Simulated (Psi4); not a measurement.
# UB2PLYP/def2-TZVP (density fitting, density fitting for correlation, sweep point 3) run of NS (Mononitrogen monosulfide)

Aim: the vertical ionisation energy of NS (Mononitrogen monosulfide) at UB2PLYP/def2-TZVP (density fitting, density fitting for correlation, sweep point 3), from 2 runs. 

The calculation is run with Psi4 1.11.

### 1 Starting point

NS: 2 atoms, total charge 0, spin state doublet. As SMILES, `[N]=S`. Geometry: relaxed at PBE0-D4/def2-TZVP.

Bond lengths: N1–S2 1.486 Å.

### 2 A single-point energy at UB2PLYP/def2-TZVP (density fitting, density fitting for correlation, sweep point 3)

input.dat reads:

```
memory 1600 mb

molecule {
  0 2
  N      0.000000     0.000000    -0.011220
  S      0.000000     0.000000     1.474400
  units angstrom
  symmetry c1
}

set basis def2-TZVP
set reference uks
set puream true
set scf_type df
set dft_radial_points 99
set dft_spherical_points 590
set num_frozen_docc 6
set maxiter 100

e = energy('b2plyp')
print_variables()
```

Command:

```console
$ psi4 input.dat output.dat -n 1
```

output.dat:

```text
[...]
  Running in c1 symmetry.
[...]
  Nuclear repulsion =   39.894352253631489
[...]
  Multiplicity = 2
[...]
  Nalpha       = 12
  Nbeta        = 11
[...]
    Number of basis functions: 68
[...]
   @DF-UKS iter   1:  -452.48010790899878   -2.99147e-01   8.12239e-03 DIIS/ADIIS
[...]
   @DF-UKS iter  13:  -452.62050137226646   -1.31571e-08   2.22305e-07 DIIS
[...]
   @S^2 Observed:                7.809077055E-01
[...]
    Orbital Energies [Eh]
    ---------------------
    Alpha Occupied:
       1A    -90.228631     2A    -14.926071     3A     -8.432424
       4A     -6.277956     5A     -6.275929     6A     -6.275899
       7A     -1.082136     8A     -0.699799     9A     -0.498660
      10A     -0.465724    11A     -0.444078    12A     -0.282762
    Alpha Virtual:
      13A     -0.077621    14A      0.097096    15A      0.270853
      16A      0.301758    17A      0.301938    18A      0.359628
      19A      0.376421    20A      0.377384    21A      0.421644
      22A      0.425879    23A      0.443807    24A      0.488882
      25A      0.503579    26A      0.673869    27A      0.918794
[...]
  @DF-UKS Final Energy:  -452.62050137226646
   => Energetics <=
    Nuclear Repulsion Energy =             39.8943522536314887
    One-Electron Energy =                -702.6909278047575071
    Two-Electron Energy =                 225.6879010551606370
    DFT Exchange-Correlation Energy =     -15.5118268763010612
    Empirical Dispersion Energy =           0.0000000000000000
    VV10 Nonlocal Energy =                  0.0000000000000000
    Total Energy =                       -452.6205013722664603
[...]
 Multipole Moments:
 ------------------------------------------------------------------------------------
     Multipole            Electronic (a.u.)      Nuclear  (a.u.)        Total (a.u.)
 ------------------------------------------------------------------------------------
 L = 1.  Multiply by 2.5417464519 to convert [e a0] to [Debye]
 Dipole X            :          0.0000000            0.0000000            0.0000000
 Dipole Y            :         -0.0000000            0.0000000           -0.0000000
 Dipole Z            :          0.7080621            0.0149414            0.7230035
 Magnitude           :                                                    0.7230035
[...]
```

It took 7.5 s on 1 thread of Intel Xeon at 2.70GHz, shared host; peak memory 0.41 GiB.

### 3 The singlet cation

ns.in reads:

```
memory 1600 MB

molecule {
  1 1
  N      0.000000     0.000000    -0.011220
  S      0.000000     0.000000     1.474400
  symmetry c1
}

set {
  basis def2-TZVP
  reference rks
  puream true
  scf_type df
  dft_radial_points 99
  dft_spherical_points 590
  num_frozen_docc 6
}

E, wfn = energy('b2plyp', return_wfn=True)
```

Command:

```console
$ psi4 -n 1 ns.in ns.out
```

ns.out:

```text
[...]
  Running in c1 symmetry.
[...]
  Nuclear repulsion =   39.894352253631489
[...]
  Multiplicity = 1
[...]
  Nalpha       = 11
  Nbeta        = 11
[...]
    Number of basis functions: 68
[...]
   @DF-RKS iter   1:  -452.17313610381393    7.82510e-03   6.75690e-03 DIIS/ADIIS
[...]
   @DF-RKS iter   8:  -452.28176617378904   -9.76627e-09   5.29581e-07 DIIS
[...]
    Orbital Energies [Eh]
    ---------------------
    Doubly Occupied:
       1A    -90.617310     2A    -15.309414     3A     -8.814608
       4A     -6.658352     5A     -6.658352     6A     -6.656806
       7A     -1.411974     8A     -1.014154     9A     -0.788212
      10A     -0.767089    11A     -0.767089
[...]
  @DF-RKS Final Energy:  -452.28176617378904
   => Energetics <=
    Nuclear Repulsion Energy =             39.8943522536314887
    One-Electron Energy =                -694.4646584436686680
    Two-Electron Energy =                 217.6150419969704899
    DFT Exchange-Correlation Energy =     -15.3265019807223606
    Empirical Dispersion Energy =           0.0000000000000000
    VV10 Nonlocal Energy =                  0.0000000000000000
    Total Energy =                       -452.2817661737890376
[...]
 Multipole Moments:
 ------------------------------------------------------------------------------------
     Multipole            Electronic (a.u.)      Nuclear  (a.u.)        Total (a.u.)
 ------------------------------------------------------------------------------------
 L = 1.  Multiply by 2.5417464519 to convert [e a0] to [Debye]
 Dipole X            :          0.0000000            0.0000000            0.0000000
 Dipole Y            :         -0.0000000            0.0000000           -0.0000000
 Dipole Z            :          0.7896862            0.0149414            0.8046276
 Magnitude           :                                                    0.8046276
[...]
```

It took 4.5 s on 1 thread of Intel Xeon at 2.70GHz, shared host; peak memory 0.41 GiB.

### 4 Outcome

At UB2PLYP/def2-TZVP (density fitting, density fitting for correlation, sweep point 3), 6 core orbitals frozen:

| quantity | value |
| --- | --- |
| doublet NS: total energy | -452.73887 Eh |
| doublet NS: HOMO energy (SCF part's orbitals) (highest over α and β) | -7.69 eV |
| doublet NS: LUMO energy (SCF part's orbitals) (lowest over α and β) | -2.11 eV |
| doublet NS: ⟨S²⟩ | 0.781 |
| singlet cation: total energy | -452.41421 Eh |
| singlet cation: HOMO energy (SCF part's orbitals) | -20.87 eV |
| singlet cation: LUMO energy (SCF part's orbitals) | -10.64 eV |
| singlet cation: HOMO–LUMO gap (SCF part's orbitals) | 10.23 eV |
| vertical ionisation energy (to the singlet cation) | 8.834 eV |

The vertical ionisation energy comes to 8.83 eV (852 kJ/mol). Only the singlet of the ionised species was computed; a triplet could lie lower.
